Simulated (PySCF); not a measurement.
An unknown is described by computed data only.

Elements present: C, H, N and O. Monoisotopic mass: 97.0164 u.

* Rotational structure: rotational constants A, B, C: 6.847, 2.370, 1.760 GHz [PBE0-D3(BJ)/def2-SVP]
* Valence photoelectron: vertical ionisation energy: 10.31 eV [ΔSCF B3LYP/def2-SVPD]
* 1H NMR: chemical shifts (computed TMS as zero) by class: 6.61 (2 H), 6.29 (1 H) ppm [GIAO B3LYP/pcSseg-2]
* UV, first state: lowest singlet excitation: 3.45 eV (359 nm, f = 0.000) [TDDFT B3LYP/def2-SVPD]
* 13C NMR: chemical shifts (computed TMS as zero) by class: 178.9 (2 C), 146.0 (2 C) ppm [GIAO B3LYP/pcSseg-2]
* Polarisability: 59.2 au [B3LYP/def2-SVPD]
* Dipole: 1.66 D [B3LYP/def2-SVPD]
* XPS: C1s 291.8 (×2), C1s 294.8 (×2), N1s 406.7, O1s 538.1 (×2) eV [ΔSCF SCAN, pcX-2 on the ionised atom, pcseg-1 elsewhere, spin-free X2C]
* UV, strongest line: among the 10 lowest singlet transitions: S4 at 5.76 eV (215 nm, f = 0.323) [TDDFT B3LYP/def2-SVPD]

Electronic properties: PySCF, gas phase, density fitting. Levels stand in brackets. Isolated species at its PBE0-D3(BJ)/def2-SVP geometry, gas phase. NMR values are class means; diastereotopic atoms form classes of their own.

**Question.** Which formula fits the mass and the elements?

**Answer.** C4H3NO2 (calculated 97.0164). No other formula that holds each of these elements comes within 0.0003 u with a fitting electron parity and a possible valence count.

**Question.** Give a SMILES that accounts for the data.

**Answer.** Numbering: `[O:1]=[C:2]1[CH:3]=[CH:4][C:5](=[O:6])[NH:7]1`. Its formula, C4H3NO2, gives 4 degrees of unsaturation: 1 ring and 3 π bonds in the structure found. 4 carbons fall into 2 classes; from least to most shielded: amide carbonyl carbon [C2/C5] (178.9 ppm, 2 C), alkene CH carbon [C3/C4] (146.0 ppm, 2 C). Hydrogen classes from least to most shielded: 2 H on 2 alkene CH carbons, C3/C4 (6.61 ppm), 1 H on an amide nitrogen, N7 (6.29 ppm). The core levels belong to: C1s 291.8 eV, alkene CH carbon [C3/C4]; C1s 294.8 eV, amide carbonyl carbon [C2/C5]; N1s 406.7 eV, amide nitrogen [N7]; O1s 538.1 eV, amide oxygen [O1/O6]. S1 is mainly HOMO→LUMO (weight 0.99); the largest Löwdin shares of the orbital it empties are 0.35 on each of 2 atoms of one kind (amide oxygen) and 0.09 on the amide nitrogen, of the orbital it fills 0.20 on each of 2 atoms of one kind (alkene CH carbon) and 0.15 on each of 2 atoms of one kind (amide oxygen). The optimised geometry has point group C2v and is an asymmetric top. Structure: `O=C1C=CC(=O)N1` (maleimide). The assignments are read from this structure; whether some other isomer fits the data as well wasn't checked.

Time and hardware: 4 timed runs behind this (inputs of 10 atoms) took 18 s to 1.8 min of wall time each, on one thread (processor not recorded). Among them: PBE0-D3(BJ)/def2-SVP geometry optimisation, 18 s; B3LYP/pcSseg-2 NMR shielding, 35 s; TDDFT B3LYP/def2-SVPD, 1.8 min. This isn't a like-for-like benchmark.
